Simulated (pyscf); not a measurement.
Thermochemistry of product channels of H₃C–Al(OH)–OH + borane (BH₃) on the singlet surface, in kcal/mol, from ωB97M-D3(BJ)/def2-TZVP energies (ideal gas, 1 atm, RRHO with modes under 100 cm⁻¹ raised to 100, one conformer, R ln 2 for chiral ones without a mode under 150 cm⁻¹). Single points on ωB97X-D3(BJ)/def2-SVP structures (PySCF, gas phase).

```tsv
products	ΔE	ΔH(298 K)	ΔG(298 K)	ΔG(600 K)
H₂B–CH₂–Al(OH)–OH + hydrogen (H₂)	-6.8	-9.0	-6.6	-4.7
HO–AlH–OH + H₂B–CH₃	-2.2	-2.4	-3.0	-3.5
```

These are energies of the channels, which say nothing of barriers.
